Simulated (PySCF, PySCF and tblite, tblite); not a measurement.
# C4H5NO: a path driven as rotation about a bond, and NMR exchange, part 3 of 3

PySCF and tblite. Atoms count from 0.

### Step 19. Shieldings, end: LC-wPBE/pcSseg-1

Job settings and geometry (Å):

```
{"job": {"kind": "nmr", "xc": "LC-wPBE", "basis": "pcSseg-1", "pop": false}, "charge": 0, "multiplicity": 1}
C      2.344032     0.421955     0.571870
C      1.426838    -0.114915     0.014738
C      0.439890    -0.861208    -0.738321
O      0.753560    -1.747803    -1.506429
N     -0.846077    -0.501647    -0.524637
C     -1.327466     0.531814     0.352169
H      3.126123     0.911075     1.074741
H     -1.532433    -1.020703    -1.054322
H     -1.850314     1.306754    -0.214529
H     -2.015378     0.116729     1.092827
H     -0.481644     0.982223     0.868587
```

The log of the run:

```text
coarse grid: 9592 points
cycle   1  E = -284.8868589908  dE =  1.262e+00  |g| = 9.301e-01  |ddm| = 3.054e+00
cycle   2  E = -284.7256273521  dE =  1.612e-01  |g| = 1.393e+00  |ddm| = 2.690e+00
cycle   3  E = -285.0642730223  dE = -3.386e-01  |g| = 8.654e-02  |ddm| = 1.680e+00
cycle   4  E = -285.0658273010  dE = -1.554e-03  |g| = 4.986e-02  |ddm| = 1.140e-01
cycle   5  E = -285.0663480888  dE = -5.208e-04  |g| = 1.136e-02  |ddm| = 4.639e-02
cycle   6  E = -285.0663924506  dE = -4.436e-05  |g| = 5.173e-03  |ddm| = 2.022e-02
cycle   7  E = -285.0664026331  dE = -1.018e-05  |g| = 2.388e-03  |ddm| = 9.170e-03
cycle   8  E = -285.0664047040  dE = -2.071e-06  |g| = 8.504e-04  |ddm| = 4.985e-03
final grid: 93896 points
cycle   9  E = -285.1210283202  dE = -3.387e-05  |g| = 5.619e-03  |ddm| = 5.267e-02
cycle  10  E = -285.1210266519  dE =  1.668e-06  |g| = 7.234e-03  |ddm| = 1.249e-02
cycle  11  E = -285.1210353701  dE = -8.718e-06  |g| = 6.703e-04  |ddm| = 6.392e-03
cycle  12  E = -285.1210355148  dE = -1.447e-07  |g| = 2.487e-04  |ddm| = 6.718e-04
cycle  13  E = -285.1210355131  dE =  1.709e-09  |g| = 9.958e-05  |ddm| = 4.126e-04
cycle  14  E = -285.1210355161  dE = -3.004e-09  |g| = 3.333e-05  |ddm| = 1.429e-04
cycle  15  E = -285.1210354840  dE =  3.205e-08  |g| = 1.783e-05  |ddm| = 1.018e-04
cycle  16  E = -285.1210354841  dE = -1.153e-10  |g| = 4.986e-06  |ddm| = 4.035e-05
converged SCF energy = -285.1210354841

GIAO shielding tensors (ppm)
atom      isotropic    diamagn.    paramagn.     s11        s22        s33       span
  0 C       98.639     256.122    -157.483     32.658     35.222    228.036    195.378
  1 C      108.975     263.663    -154.689      5.771     19.492    301.661    295.890
  2 C       27.907     238.649    -210.742    -69.995     65.877     87.839    157.834
  3 O      -97.344     398.794    -496.138   -385.840   -227.235    321.044    706.884
  4 N      150.787     326.632    -175.845     36.716    162.275    253.371    216.655
  5 C      160.322     244.235     -83.913    141.335    150.294    189.335     48.000
  6 H       29.246      32.524      -3.278     24.739     25.127     37.872     13.133
  7 H       27.448      32.401      -4.952     21.376     26.243     34.726     13.350
  8 H       28.859      28.513       0.346     24.058     26.752     35.768     11.710
  9 H       28.871      28.489       0.382     24.070     26.783     35.759     11.688
 10 H       27.827      29.694      -1.867     23.539     28.871     31.071      7.533
```

It took 14 s on 1 thread of Arm Neoverse V2, shared host; peak memory 0.53 GiB.

Key values: HOMO -10.25 eV, LUMO 1.45 eV; dipole 4.31 D.

### Step 20. Single-point energy: LC-wPBE/pcSseg-1

Job settings and geometry (Å):

```
{"job": {"kind": "sp", "xc": "LC-wPBE", "basis": "pcSseg-1", "pop": false}, "charge": 0, "multiplicity": 1}
C      2.842410     0.314326     0.226586
C      1.773458    -0.185531     0.000341
C      0.448686    -0.707142    -0.265979
O      0.171358    -1.869566    -0.201809
N     -0.514270     0.293506    -0.615104
C     -0.190541     1.000821    -1.845126
H      3.788614     0.725283     0.429285
H     -0.609448     0.953900     0.152142
H     -0.983941     1.718425    -2.044217
H      0.772161     1.529438    -1.810556
H     -0.163832     0.276943    -2.658989
```

The log of the run:

```text
coarse grid: 9592 points
cycle   1  E = -284.8582572937  dE =  1.173e+00  |g| = 9.168e-01  |ddm| = 3.054e+00
cycle   2  E = -284.7337133630  dE =  1.245e-01  |g| = 1.325e+00  |ddm| = 1.875e+00
cycle   3  E = -285.0333759140  dE = -2.997e-01  |g| = 8.504e-02  |ddm| = 1.134e+00
cycle   4  E = -285.0348667991  dE = -1.491e-03  |g| = 4.918e-02  |ddm| = 1.130e-01
cycle   5  E = -285.0353987978  dE = -5.320e-04  |g| = 1.392e-02  |ddm| = 5.982e-02
cycle   6  E = -285.0354547927  dE = -5.599e-05  |g| = 6.057e-03  |ddm| = 2.412e-02
cycle   7  E = -285.0354675439  dE = -1.275e-05  |g| = 2.371e-03  |ddm| = 9.682e-03
cycle   8  E = -285.0354697497  dE = -2.206e-06  |g| = 8.091e-04  |ddm| = 4.891e-03
final grid: 93896 points
cycle   9  E = -285.0899676439  dE = -3.501e-05  |g| = 4.966e-03  |ddm| = 5.167e-02
cycle  10  E = -285.0899663958  dE =  1.248e-06  |g| = 5.950e-03  |ddm| = 1.082e-02
cycle  11  E = -285.0899727230  dE = -6.327e-06  |g| = 7.049e-04  |ddm| = 4.436e-03
cycle  12  E = -285.0899728291  dE = -1.061e-07  |g| = 2.381e-04  |ddm| = 6.466e-04
cycle  13  E = -285.0899728418  dE = -1.272e-08  |g| = 8.425e-05  |ddm| = 3.416e-04
cycle  14  E = -285.0899728442  dE = -2.380e-09  |g| = 3.547e-05  |ddm| = 1.165e-04
cycle  15  E = -285.0899728450  dE = -8.679e-10  |g| = 1.720e-05  |ddm| = 7.602e-05
converged SCF energy = -285.0899728450
```

It took 9 s on 1 thread of Arm Neoverse V2, shared host; peak memory 0.53 GiB.

In short: HOMO -10.15 eV, LUMO 0.46 eV; dipole 4.17 D.

### Step 21. Second level: LC-wPBE/pcSseg-1 + D3(BJ)

Job settings and geometry (Å):

```
{"job": {"smiles": "C#CC(=O)NC", "charge": 0, "mult": 1, "motion": "rotation", "what": "amide", "atoms": [2, 4], "drives": [{"terms": [["t", [1, 2, 4, 5], 0.25], ["t", [1, 2, 4, 7], 0.25], ["t", [3, 2, 4, 5], 0.25], ["t", [3, 2, 4, 7], 0.25]], "by": 180, "n": 12}], "flip": [2, 4], "study": "path", "level": {"kind": "nmr", "xc": "LC-wPBE", "basis": "pcSseg-1", "wide": true}, "fields": [60, 360, 700], "first": 4, "seed": 64, "kind": "pathvar"}, "charge": 0, "multiplicity": 1}
C      2.932245     0.189530    -0.359384
C      1.803258    -0.050961    -0.033539
C      0.479601    -0.409617     0.435896
O      0.288711    -1.199139     1.335351
N     -0.503109     0.233664    -0.240766
C     -1.898803     0.032500     0.054551
H      3.914457     0.412108    -0.658582
H     -0.256946     0.876262    -0.976897
H     -2.368953     0.968048     0.364680
H     -2.426849    -0.361564    -0.816271
H     -1.958187    -0.688160     0.868996
```

The log of the run:

```text
stationary points (kcal/mol above the start)
  n  kind          group   xTB      DFT    lowest mode
  0  minimum      Cs       0.00     0.00     120.0
  1  saddle       C1      18.03    20.88    -209.7
  2  saddle       C1      19.31    21.53    -190.1
  3  minimum      Cs       0.15     2.12      82.2

GFN2-xTB energies: T/K, barrier G, reaction G (kcal/mol), k forward, k back (1/s)
 150.00    17.76     0.16   8.54e-14   1.45e-13
 200.00    17.84     0.15   2.79e-07   4.06e-07
 250.00    17.95     0.15    0.00233    0.00313
 298.15    18.06     0.15      0.809       1.04
 350.00    18.20     0.16         74       92.5
 400.00    18.35     0.16   1.92e+03   2.36e+03
 500.00    18.67     0.19   1.87e+05   2.25e+05

PBE/pcSseg-1 + D3(BJ) energies: T/K, barrier G, reaction G (kcal/mol), k forward, k back (1/s)
 150.00    20.94     1.80   2.69e-18   1.12e-15
 200.00    21.02     1.79   1.32e-10    1.2e-08
 250.00    21.13     1.79   5.53e-06   0.000203
 298.15    21.25     1.79     0.0054      0.111
 350.00    21.39     1.80       1.08       14.3
 400.00    21.53     1.80       48.9        473
 500.00    21.86     1.83   1.02e+04   6.45e+04

LC-wPBE/pcSseg-1 + D3(BJ) energies: T/K, barrier G, reaction G (kcal/mol), k forward, k back (1/s)
 150.00    20.61     2.13    6.8e-18   8.64e-15
 200.00    20.69     2.12   2.53e-10   5.29e-08
 250.00    20.80     2.12   9.09e-06   0.000649
 298.15    20.91     2.12    0.00806       0.29
 350.00    21.05     2.13       1.51       32.1
 400.00    21.20     2.14       64.9        954
 500.00    21.52     2.16   1.28e+04   1.12e+05
```

It took 2.4 min on 1 thread of Arm Neoverse V2, shared host; peak memory 0.8 GiB. This counts the runs that the step sums up.

Barriers by level (kcal/mol; entropies in cal/(mol K)). Zero-point and thermal terms come from xTB in every row. ΔG‡ leaves symmetry out; the rate counts equivalent paths (a factor of 2) and all 2 saddles; effective ΔG‡, where given, is the barrier that would give that rate by Eyring's equation alone:

```tsv
level	ΔE‡	with zero-point	ΔH‡	ΔS‡	ΔG‡ (298 K)	ΔE of reaction	k at 298 K (1/s)	effective ΔG‡
GFN2-xTB	18.03	17.64	17.17	-3.0	18.06	0.15	0.81	17.58
PBE/pcSseg-1 + D3(BJ)	21.21	20.82	20.35	-3.0	21.25	1.79	0.0054	20.55
LC-wPBE/pcSseg-1 + D3(BJ)	20.88	20.49	20.02	-3.0	20.91	2.12	0.0081	20.31
```

### Step 22. What came out

The summary covers parts 1 to 3.

| quantity | value |
| --- | --- |
| barrier (PBE/pcSseg-1 + D3(BJ)) | ΔE‡ 21.2, ΔG‡(298 K) 21.2 kcal/mol |
| barrier (GFN2-xTB) | ΔE‡ 18.0 kcal/mol |
| rate at 298 K | 0.0054 s⁻¹ |
| end of the path | 1.8 kcal/mol from the start |

**Reading.** DFT puts the top 21.2 kcal/mol above the start (xTB: 18.0); the rate from the DFT barrier is 0.0054 s⁻¹ at 298 K. An error of 1.4 kcal/mol changes that rate tenfold. PBE0/aug-pcSseg-1 + D3(BJ) moves the barrier from 21.2 to 20.6 kcal/mol. LC-wPBE/pcSseg-1 + D3(BJ) moves the barrier from 21.2 to 20.9 kcal/mol.
